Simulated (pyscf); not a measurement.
Routes from HO–SiH₂–O–SiH₂–OH

Candidate steps break at most two bonds and form at most two. Each was searched with GFN2-xTB (tblite) first. Structures and frequencies: ωB97X-D3(BJ)/def2-SVP in PySCF. Energies: ωB97M-D3(BJ)/def2-TZVP, kcal/mol, from the reactant's lowest minimum found, singlet surface; ΔG‡ with ideal gas, 1 atm, RRHO with modes under 100 cm⁻¹ raised to 100, one conformer, R ln 2 for chiral ones without a mode under 150 cm⁻¹.

```csv
products,type,ΔE‡,ΔE,ΔG‡ 298 K,ΔG‡ 900 K,ν‡ (cm⁻¹)
cyclic H₄O₃Si₂ (SMILES O[SiH]1O[SiH2]O1) + H₂,concerted two-bond exchange,54.1,+5.5,51.5,54.9,1363i
HO–SiH₂–O–SiH₂–OH,concerted two-bond exchange,68.7,0.0,69.3,74.1,412i
```

Row 1: On the product side the descent ends in the ring and H₂ side by side (the short Si–Si distance across the ring is there in the free ring too), 0.4 kcal/mol over the separated species and 49.1 kcal/mol under the saddle at ωB97X-D3(BJ)/def2-TZVP. 

Plain bond fissions and candidates not yet searched are not listed, and one of them may be faster. Each barrier is that of the saddle found; lower ones may exist.
